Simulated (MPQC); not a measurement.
# [AlH4]− (SMILES [H][Al-]([H])([H])[H]): levels of theory compared

We compute a comparison of 6 runs (HF/STO-3G, HF/def2-SVP, HF/pcseg-1, B3LYP/6-31G*, PBE0/6-31G**, PBE0/def2-SVP) of [AlH4]−. 

The results are computed with MPQC 2.3.1.

6 further runs of the same task are left out: 1 that didn't finish, 5 set aside as unsound or not needed.

### Step 1. The structure to begin with

[AlH4]− has 5 atoms, charge -1, and is taken as a singlet. SMILES: `[H][Al-]([H])([H])[H]`. Geometry: a GFN2-xTB relaxation, a rough one for these elements and not checked as a minimum.

Bond lengths: Al1–H2 1.627 Å, Al1–H3 1.628 Å, Al1–H4 1.628 Å, Al1–H5 1.628 Å. Angles: H2–Al1–H3 109.3°, H2–Al1–H4 109.4°, H2–Al1–H5 109.6°, H3–Al1–H4 109.3°, H3–Al1–H5 109.5°, H4–Al1–H5 109.6°.

### Step 2. Energy and forces at HF/STO-3G (run 1)

Contents of job.in:

```
% emacs should use -*- KeyVal -*- mode
molecule<Molecule>: (
  symmetry = c1
  unit = angstrom
  { atoms geometry } = {
    Al [ -0.001450 -0.001080 -0.000010 ]
    H  [ 0.012860 -0.019320 1.627070 ]
    H  [ 1.530040 0.013000 -0.552880 ]
    H  [ -0.773910 1.334120 -0.520140 ]
    H  [ -0.767540 -1.326720 -0.554050 ]
  }
)
basis<GaussianBasisSet>: (
  name = "STO-3G"
  molecule = $:molecule
  basisdir = "."
  puream = yes
)
mpqc: (
  checkpoint = no
  savestate = no
  restart = no
  do_energy = yes
  do_gradient = yes
  optimize = no
  mole<CLHF>: (
    molecule = $:molecule
    basis = $:basis
    total_charge = -1
    memory = 1000000000
    print_evals = yes
    print_npa = yes
    maxiter = 120
    value_accuracy = 1e-08
    guess_wavefunction<CLHF>: (
      molecule = $:molecule
      total_charge = -1
      memory = 1000000000
      value_accuracy = 1e-3
      basis<GaussianBasisSet>: (
        name = "STO-3G"
        molecule = $:molecule
      )
    )
  )
)
```

The basis set STO-3G is read from a file made from the Basis Set Exchange's data (not shown).

Run with:

```console
mpqc job.in > job.out
```

The program printed:

```text
MPQC: Massively Parallel Quantum Chemistry
[...]
      CLSCF::init: total charge = -1
[...]
      nbasis = 13
[...]
      iter     1 energy = -240.3370631853 delta = 5.80569e-01
[...]
  LUMO is    10   A =   0.809460
  total scf energy = -241.1470839565
[...]
Value of the MolecularEnergy: -241.1470839565
  Gradient of the MolecularEnergy:
      1   -0.0006860875
      2   -0.0004361235
      3    0.0001490206
      4    0.0005559495
      5   -0.0003435165
      6    0.0432245621
      7    0.0409218738
      8    0.0005495346
      9   -0.0146872894
     10   -0.0203726937
     11    0.0357444297
     12   -0.0138342135
[...]
      symmetry = c1
[...]
```

Run time: 0.12 s. Hardware: 1 thread of Arm Neoverse V2, shared host.

### Step 3. Energy and gradient at HF/def2-SVP (run 2)

Contents of run.in:

```
molecule<Molecule>: (
   symmetry = c1
   unit = bohr
   { atoms geometry } = {
      Al [ -0.00274010  -0.00204090  -0.00001890 ]
      H  [ 0.02430188  -0.03650951   3.07471669 ]
      H  [ 2.89135656   0.02456644  -1.04479178 ]
      H  [ -1.46247795   2.52112142  -0.98292215 ]
      H  [ -1.45044039  -2.50713744  -1.04700276 ]
   }
)
basis<GaussianBasisSet>: (
   name = "def2-SVP"
   molecule = $:molecule
   basisdir = "."
   puream = yes
)
mpqc: (
   checkpoint = no
   savestate = no
   restart = no
   do_energy = yes
   do_gradient = yes
   optimize = no
   mole<CLHF>: (
      molecule = $:molecule
      basis = $:basis
      total_charge = -1
      memory = 1000000000
      print_evals = yes
      print_npa = yes
      maxiter = 120
      value_accuracy = 1e-08
      guess_wavefunction<CLHF>: (
         molecule = $:molecule
         total_charge = -1
         memory = 1000000000
         value_accuracy = 1e-3
         basis<GaussianBasisSet>: (
            name = "STO-3G"
            molecule = $:molecule
         )
      )
   )
)
```

The basis set def2-SVP is read from a file made from the Basis Set Exchange's data (not shown).

Run with:

```console
mpqc run.in > run.out
```

The program printed:

```text
MPQC: Massively Parallel Quantum Chemistry
[...]
      CLSCF::init: total charge = -1
[...]
      nbasis = 13
[...]
      iter     1 energy = -240.3370629781 delta = 5.80569e-01
[...]
  LUMO is    10   A =   0.354391
  total scf energy = -244.1576175411
[...]
Value of the MolecularEnergy: -244.1576175411
  Gradient of the MolecularEnergy:
      1   -0.0003189187
      2   -0.0001674729
      3    0.0001408746
      4    0.0000780276
      5    0.0001571508
      6   -0.0051359848
      7   -0.0046338679
      8    0.0000786137
      9    0.0017341598
     10    0.0025290114
     11   -0.0040013634
     12    0.0016232215
[...]
      symmetry = c1
[...]
```

It took 0.54 s on 1 thread of Arm Neoverse V2, shared host.

### Step 4. Energy and gradient at HF/pcseg-1 (run 3)

Contents of input.in:

```
% AlH4
molecule<Molecule>: (
   symmetry = c1
   unit = bohr
   { atoms geometry } = {
      Al [ -0.00274010 -0.00204090 -0.00001890 ]
      H  [ 0.02430188 -0.03650951 3.07471669 ]
      H  [ 2.89135656 0.02456644 -1.04479178 ]
      H  [ -1.46247795 2.52112142 -0.98292215 ]
      H  [ -1.45044039 -2.50713744 -1.04700276 ]
   }
)
basis<GaussianBasisSet>: (
   name = "pcseg-1"
   molecule = $:molecule
   basisdir = "."
   puream = yes
)
mpqc: (
   checkpoint = no
   savestate = no
   restart = no
   do_energy = yes
   do_gradient = yes
   optimize = no
   mole<CLHF>: (
      molecule = $:molecule
      basis = $:basis
      total_charge = -1
      memory = 1000000000
      print_evals = yes
      print_npa = yes
      maxiter = 120
      value_accuracy = 1e-08
      guess_wavefunction<ExtendedHuckelWfn>: (
         molecule = $:molecule
         total_charge = -1
         multiplicity = 1
         basis<GaussianBasisSet>: (
            name = "STO-3G"
            molecule = $:molecule
         )
      )
   )
)
```

The basis set pcseg-1 is read from a file made from the Basis Set Exchange's data (not shown).

Run with:

```console
mpqc input.in > input.out
```

The program printed:

```text
MPQC: Massively Parallel Quantum Chemistry
[...]
  CLSCF::init: total charge = -1
[...]
  nbasis = 38
[...]
  iter     1 energy = -242.7437331623 delta = 1.86600e-01
[...]
  LUMO is    10   A =   0.286827
  total scf energy = -244.2129030147
[...]
Value of the MolecularEnergy: -244.2129030147
  Gradient of the MolecularEnergy:
      1   -0.0003108398
      2   -0.0001610549
      3    0.0001417125
      4    0.0000732280
      5    0.0001569821
      6   -0.0053390818
      7   -0.0048251875
      8    0.0000738584
      9    0.0018017067
     10    0.0026217712
     11   -0.0041708003
     12    0.0016876226
[...]
      symmetry = c1
[...]
```

Run time: 0.6 s. Hardware: 1 thread of Arm Neoverse V2, shared host.

Runs 4 to 5 aren't shown in full; the table further down has their settings and results.

### Step 5. Energy and gradient at PBE0/def2-SVP (run 6)

Contents of run.in:

```
% emacs should use -*- KeyVal -*- mode
molecule<Molecule>: (
   symmetry = c1
   unit = angstrom
   { atoms geometry } = {
      Al [ -0.001450      -0.001080      -0.000010 ]
      H  [ 0.012860      -0.019320       1.627070 ]
      H  [ 1.530040       0.013000      -0.552880 ]
      H  [ -0.773910       1.334120      -0.520140 ]
      H  [ -0.767540      -1.326720      -0.554050 ]
   }
)
basis<GaussianBasisSet>: (
   name = "def2-SVP"
   molecule = $:molecule
   basisdir = "."
   puream = yes
)
mpqc: (
   checkpoint = no
   savestate = no
   restart = no
   do_energy = yes
   do_gradient = yes
   optimize = no
   mole<CLKS>: (
      molecule = $:molecule
      basis = $:basis
      total_charge = -1
      memory = 1000000000
      print_evals = yes
      print_npa = yes
      maxiter = 120
      value_accuracy = 1e-08
      functional<SumDenFunctional>: (
         a0 = 0.25
         coefs = [ 0.75 1 ]
         funcs: [ <PBEXFunctional>: () <PBECFunctional>: () ]
      )
      integrator<RadialAngularIntegrator>: ( grid = xfine )
      guess_wavefunction<CLHF>: (
         molecule = $:molecule
         total_charge = -1
         memory = 1000000000
         value_accuracy = 1e-3
         basis<GaussianBasisSet>: (
            name = "STO-2G"
            molecule = $:molecule
         )
      )
   )
)
```

The basis set def2-SVP is read from a file made from the Basis Set Exchange's data (not shown).

Run with:

```console
mpqc run.in > run.out
```

The program printed:

```text
MPQC: Massively Parallel Quantum Chemistry
[...]
      CLSCF::init: total charge = -1
[...]
      nbasis = 13
[...]
      iter     1 energy = -234.1414672646 delta = 5.60144e-01
[...]
  Integrated electron density error = 0.000178661258
  iter     1 energy = -244.4544832064 delta = 1.86844e-01
  Integrated electron density error = -0.000025181661
  iter     2 energy = -244.6296959043 delta = 3.84601e-02
[...]
  Integrated electron density error = -0.000000015013
  iter     8 energy = -244.6360224003 delta = 7.39566e-07
  Integrated electron density error = -0.000000014947
  iter     9 energy = -244.6360224002 delta = 5.32099e-08
  Integrated electron density error = -0.000000014947
  iter    10 energy = -244.6360224002 delta = 1.52516e-08
[...]
  LUMO is    10   A =   0.255820
  total scf energy = -244.6360224002
[...]
  Integrated electron density error = -0.000000023716
  Total Gradient:
[...]
Value of the MolecularEnergy: -244.6360224002
  Gradient of the MolecularEnergy:
      1   -0.0002629378
      2   -0.0001233795
      3    0.0001458445
      4    0.0000532137
      5    0.0001400883
      6   -0.0053100297
      7   -0.0048009108
      8    0.0000552875
      9    0.0017824486
     10    0.0025853299
     11   -0.0041652949
     12    0.0016750802
[...]
        symmetry = c1
[...]
```

Run time: 8.4 s. Hardware: 1 thread of Arm Neoverse V2, shared host.

### Step 6. The series

```
run                               level  starting guess  integration grid  energy (Eh)  HOMO energy (eV)  LUMO energy (eV)  HOMO–LUMO gap (eV)  wall time
  1                           HF/STO-3G          STO-3G                 –  -241.147084             -1.38             22.03               23.41     0.12 s
  2                         HF/def2-SVP          STO-3G                 –  -244.157618             -5.23              9.64               14.88     0.54 s
  3                          HF/pcseg-1   huckel STO-3G                 –  -244.212903             -5.28              7.80               13.09      0.6 s
  4  B3LYP/6-31G* (spherical functions)          STO-3G             xfine  -244.849305             -1.86              6.60                8.46      4.8 s
  5  PBE0/6-31G** (spherical functions)          STO-2G             xfine  -244.695620             -2.07              6.77                8.83      7.8 s
  6                       PBE0/def2-SVP          STO-2G             xfine  -244.636022             -2.09              6.96                9.06      8.4 s
```

### Step 7. What came out

| quantity | value |
| --- | --- |
| run 6: total energy | -244.63602 Eh |
| run 6: HOMO energy | -2.09 eV |
| run 6: LUMO energy | 6.96 eV |
| run 6: HOMO–LUMO gap (to an unbound level, set by the basis) | 9.06 eV |
| run 6: largest force on an atom | 0.273 eV/Å |

In words: The HOMO–LUMO gap runs from 8.46 eV (B3LYP/6-31G*) to 23.41 eV (HF/STO-3G). The two ends differ in method and basis. The empty levels of an anion lie above zero and hang on the basis. Totals of different functionals can't be ranked against each other. In run 1 the basis is minimal, so the values are rough. All runs together took 22 s, the longest 8.4 s.
